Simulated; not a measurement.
Reaction: CH5N (methanamine, SMILES CN) → CH3 (SMILES [CH3], doublet) + NH2 (SMILES [NH2], doublet) (the C-N bond breaks)
Each species at its own B3LYP-D3(BJ)/def2-TZVP minimum.

Quantity: bond dissociation energy (enthalpy at 298 K, B3LYP-D3(BJ) rigid-rotor harmonic-oscillator terms), in kJ/mol. UHF or UKS for unpaired electrons; spin-orbit terms are left out. CBS(X,Y): correlation extrapolated as X^-3, Hartree-Fock from the larger set (Q,5: extrapolated as (X+1)exp(-9√X)). A bracket is a step between two methods taken in the basis named. The functionals are non-relativistic, so their misses hold any scalar relativity. Double hybrids freeze cores in their MP2 part. 'core' is core correlation in cc-pwCVTZ, 'X2C' scalar relativity in cc-pVTZ-DK, both at CCSD(T).

CCSD(T)/CBS(cc-pVQZ,cc-pV5Z) + [CCSDT(Q) - CCSD(T)]/cc-pVDZ + core + X2C gives 354.2 kJ/mol.

Q: What does PBE/def2-TZVPD give here, and how do the other levels compare?

A: PBE gives 355.6 kJ/mol, 1.4 kJ/mol above it. Differences of the others: PBE0/def2-TZVPD -8.9; wB97M-V/def2-TZVPD 2.4; B2PLYP/def2-TZVPD -14.2; CCSD(T)/CBS(cc-pVQZ,cc-pV5Z) + core + X2C 0.0 kJ/mol. Nearer than PBE: CCSD(T)/CBS(cc-pVQZ,cc-pV5Z) + core + X2C.
